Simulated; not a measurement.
How the lattice parameter c of SiC (P6₃mc, No. 186, 12 atoms in the cell) moves with the method

No measured value is used here.

```
level (code)             value (Å)
----------------------  ----------
LDA                15.011
BLYP           (withheld)
PBE            (withheld)
PBEsol             15.107
revPBE         (withheld)
PBE-D3(BJ)         15.079
PBE-D4             15.089
PBEsol-D3(BJ)      15.020
r²SCAN             15.107
r²SCAN-D4          15.073
HSE06              15.078
```

### Question
Fill in the missing entries.

### Answer

- BLYP, value (Å): 15.301
- PBE, value (Å): 15.187
- revPBE, value (Å): 15.244

LDA, BLYP, PBE, PBEsol, revPBE, PBE-D3(BJ), PBE-D4, PBEsol-D3(BJ), r²SCAN, r²SCAN-D4, HSE06: the relaxation could not lower the start's symmetry, which does no harm here: this is the 6H polytype (moissanite), a real crystal with this symmetry. Cutoffs and k meshes differ between the levels. The program's density-functional and Hartree–Fock values are scalar-relativistic unless marked +SOC, with PAW data made under PBE.
